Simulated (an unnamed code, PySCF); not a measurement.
Complex: H2O (SMILES O) (first 3 atoms) with ClF (SMILES FCl); geometry from B3LYP-D3(BJ)/def2-TZVP.
(charge 0, multiplicity 1):
| atom | x (Å) | y (Å) | z (Å) |
|---|---|---|---|
| O | -0.3291 | 0.4642 | 0.0271 |
| H | -0.7149 | -0.3333 | -0.3545 |
| H | 0.5468 | 0.5502 | -0.3677 |
| F | 0.3884 | -0.5025 | 3.9660 |
| Cl | 0.0851 | -0.0926 | 2.3757 |

Counterpoise-corrected where a basis set is named; no monomer relaxation. Rows marked so take none.

Frozen-core correlation. CBS: X⁻³ extrapolation of the correlation energy, Hartree–Fock from the larger set. Rows in 6-31G* carry no dispersion term and start afresh at each structure (6-31G* with six Cartesian d functions).

Programs: unnamed code (Gaussian basis) for Hartree–Fock, density functionals and correlated methods; PySCF for 6-31G* rows, the dispersion terms. Each number belongs to the level named beside it.

Question: What interaction energy does B3LYP-D4/def2-TZVPPD give?

Answer: -6.7 kcal/mol

Question: Predict the interaction energy from MP2/CBS(aug-cc-pV(T+d)Z, aug-cc-pV(Q+d)Z) + ΔCCSD(T)/aug-cc-pV(T+d)Z.

Answer: -5.4 kcal/mol

Question: Estimate the interaction energy that M06-2X/6-31G* (no counterpoise) returns for this input.

Answer: -8.6 kcal/mol

The unnamed code is a first-principles code.
